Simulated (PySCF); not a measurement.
PySCF input (CCSD(T)/cc-pVDZ):

```python
from pyscf import gto, scf, mp, cc as ccmod

mol = gto.M(
    atom='''
    O     0.36963845    0.69252623   -1.55316292
    C     0.12783134    0.25596502   -0.54776687
    S    -0.19364496   -0.48553451    0.89295304
    H    -0.62577635    0.69255211    1.42465592
    ''',
    basis='cc-pvdz',
    charge=1,
    spin=0,
    verbose=4,
)

mf = scf.RHF(mol)
mf.conv_tol = 1e-10
mf.max_cycle = 100
mf.kernel()
mp2 = mp.MP2(mf, frozen=7).run()
cc = ccmod.CCSD(mf, frozen=7)
cc.max_cycle = 100
cc.kernel()
et = cc.ccsd_t()
print(f'E(CCSD(T)) = {cc.e_tot + et:.9f}')
```

Output:

```
PySCF version 2.14.0

[INPUT] verbose = 4
[INPUT] num. atoms = 4
[INPUT] num. electrons = 30
[INPUT] charge = 1
[INPUT] spin (= nelec alpha-beta = 2S) = 0
[INPUT] symmetry False subgroup None
[INPUT] Mole.unit = angstrom
[INPUT] Symbol           X                Y                Z      unit          X                Y                Z       unit  Magmom
[INPUT]  1 O      0.369638450000   0.692526230000  -1.553162920000 AA    0.698515435609   1.308684908778  -2.935052545630 Bohr   0.0
[INPUT]  2 C      0.127831340000   0.255965020000  -0.547766870000 AA    0.241566222736   0.483703785269  -1.035129364410 Bohr   0.0
[INPUT]  3 S     -0.193644960000  -0.485534510000   0.892953040000 AA   -0.365935939802  -0.917527247925   1.687436687698 Bohr   0.0
[INPUT]  4 H     -0.625776350000   0.692552110000   1.424655920000 AA   -1.182545916730   1.308733814890   2.692209510540 Bohr   0.0

nuclear repulsion = 86.843852765978
number of shells = 18
number of NR pGTOs = 100
number of NR cGTOs = 51
basis = cc-pvdz
ecp = {}

******** <class 'pyscf.scf.hf.RHF'> ********
method = RHF
initial guess = minao
damping factor = 0
level_shift factor = 0
DIIS = <class 'pyscf.scf.diis.CDIIS'>
diis_start_cycle = 1
diis_space = 8
diis_damp = 0
SCF conv_tol = 1e-10
SCF conv_tol_grad = None
SCF max_cycles = 100
direct_scf = True
direct_scf_tol = 1e-13
Set gradient conv threshold to 1e-05
Initial guess from minao.
init E= -511.422268830535
  HOMO = -0.341003664326237  LUMO = 0.0182987705499955  gap/eV = 9.77712
cycle= 1 E= -510.37029517697  delta_E= 1.05  |g|= 0.785  |ddm|= 1.98
  HOMO = -0.759995948404792  LUMO = -0.275992923062124  gap/eV = 13.17039
cycle= 2 E= -510.448138981561  delta_E= -0.0778  |g|= 0.682  |ddm|= 0.935
  HOMO = -0.716779421629496  LUMO = -0.204061478126047  gap/eV = 13.95177
cycle= 3 E= -510.536066481777  delta_E= -0.0879  |g|= 0.0834  |ddm|= 0.395
  HOMO = -0.701408999033225  LUMO = -0.174607927328859  gap/eV = 14.33499
cycle= 4 E= -510.538019425994  delta_E= -0.00195  |g|= 0.027  |ddm|= 0.0755
  HOMO = -0.699531661398693  LUMO = -0.17532816148268  gap/eV = 14.26430
cycle= 5 E= -510.538352186509  delta_E= -0.000333  |g|= 0.0081  |ddm|= 0.0394
  HOMO = -0.701524231002076  LUMO = -0.175039771024171  gap/eV = 14.32637
cycle= 6 E= -510.538395816809  delta_E= -4.36e-05  |g|= 0.0033  |ddm|= 0.0121
  HOMO = -0.701295299888323  LUMO = -0.174999129067556  gap/eV = 14.32125
cycle= 7 E= -510.538403860182  delta_E= -8.04e-06  |g|= 0.000995  |ddm|= 0.00593
  HOMO = -0.70137381180958  LUMO = -0.174888431851609  gap/eV = 14.32640
cycle= 8 E= -510.538404981113  delta_E= -1.12e-06  |g|= 0.000373  |ddm|= 0.00216
  HOMO = -0.701366666323968  LUMO = -0.174860885851924  gap/eV = 14.32695
cycle= 9 E= -510.538405175189  delta_E= -1.94e-07  |g|= 0.000131  |ddm|= 0.000958
  HOMO = -0.701387317646184  LUMO = -0.17486490085619  gap/eV = 14.32740
cycle= 10 E= -510.538405196931  delta_E= -2.17e-08  |g|= 3.21e-05  |ddm|= 0.000382
  HOMO = -0.701388051153222  LUMO = -0.174863259071861  gap/eV = 14.32747
cycle= 11 E= -510.538405198154  delta_E= -1.22e-09  |g|= 1e-05  |ddm|= 9.72e-05
  HOMO = -0.701388343338045  LUMO = -0.174862399449042  gap/eV = 14.32750
cycle= 12 E= -510.538405198283  delta_E= -1.29e-10  |g|= 2.63e-06  |ddm|= 3.07e-05
  HOMO = -0.70138832381087  LUMO = -0.174862224025707  gap/eV = 14.32750
cycle= 13 E= -510.538405198292  delta_E= -9.09e-12  |g|= 5.69e-07  |ddm|= 7.49e-06
  HOMO = -0.701388281903314  LUMO = -0.174862094675715  gap/eV = 14.32751
Extra cycle  E= -510.538405198291  delta_E= 9.09e-13  |g|= 2.54e-07  |ddm|= 8.92e-07
converged SCF energy = -510.538405198291

******** <class 'pyscf.mp.mp2.RMP2'> ********
nocc = 8, nmo = 44
frozen orbitals 7
E(RMP2) = -510.971218342798  E_corr = -0.432813144507255
E(SCS-RMP2) = -510.958096027177  E_corr = -0.419690828885437
E_corr(same-spin) = -0.115021089834542
E_corr(oppo-spin) = -0.317792054672713

******** <class 'pyscf.cc.ccsd.CCSD'> ********
CC2 = 0
CCSD nocc = 8, nmo = 44
frozen orbitals 7
max_cycle = 100
direct = 0
conv_tol = 1e-07
conv_tol_normt = 1e-05
diis_space = 6
diis_start_cycle = 0
diis_start_energy_diff = 1e+09
Init t2, MP2 energy = -510.971218341796  E_corr(MP2) -0.43281314350519
Init E_corr(CCSD) = -0.432813143505229
cycle = 1  E_corr(CCSD) = -0.427054049930913  dE = 0.00575909357  norm(t1,t2) = 0.0749117
cycle = 2  E_corr(CCSD) = -0.445582613430424  dE = -0.0185285635  norm(t1,t2) = 0.027987
cycle = 3  E_corr(CCSD) = -0.444515393609859  dE = 0.00106721982  norm(t1,t2) = 0.0145038
cycle = 4  E_corr(CCSD) = -0.446968234212235  dE = -0.0024528406  norm(t1,t2) = 0.00541975
cycle = 5  E_corr(CCSD) = -0.447162880506116  dE = -0.000194646294  norm(t1,t2) = 0.00102114
cycle = 6  E_corr(CCSD) = -0.447082679408773  dE = 8.02010973e-05  norm(t1,t2) = 0.000483861
cycle = 7  E_corr(CCSD) = -0.447055673436989  dE = 2.70059718e-05  norm(t1,t2) = 0.00014713
cycle = 8  E_corr(CCSD) = -0.44707206414898  dE = -1.6390712e-05  norm(t1,t2) = 7.42948e-05
cycle = 9  E_corr(CCSD) = -0.447068172540446  dE = 3.89160853e-06  norm(t1,t2) = 2.66455e-05
cycle = 10  E_corr(CCSD) = -0.447067968878118  dE = 2.03662329e-07  norm(t1,t2) = 7.20303e-06
cycle = 11  E_corr(CCSD) = -0.447067679110594  dE = 2.89767524e-07  norm(t1,t2) = 2.81181e-06
cycle = 12  E_corr(CCSD) = -0.447067480901699  dE = 1.98208895e-07  norm(t1,t2) = 9.11721e-07
cycle = 13  E_corr(CCSD) = -0.447067519181708  dE = -3.82800092e-08  norm(t1,t2) = 3.96251e-07
CCSD converged
E(CCSD) = -510.9854727174729  E_corr = -0.4470675191817081
CCSD(T) correction = -0.0180739406535948
E(CCSD(T)) = -511.003546658
```

It need not be the lowest isomer of its formula.
